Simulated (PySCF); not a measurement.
Calculation: PySCF 2.14.0 with PBE-D3(BJ)/def2-TZVP // BP86-D3(BJ)/def2-SVP. Isolated molecules, 0 K electronic values unless said otherwise. 

Reference species (SMILES): `CO` (neutral, multiplicity 1).

```json
{
 "dipole_moment": "1.60 D",
 "HOMO–LUMO gap": "6.34 eV"
}
```

Changed species: `c1ccncc1` (free base pyridine; the reference has free base CH3OH).

### Question
Give the shifts of the dipole moment and HOMO–LUMO gap.

### Answer
the dipole moment rises by 0.57 D, to 2.17 D; the HOMO–LUMO gap falls by 2.30 eV, to 4.04 eV.
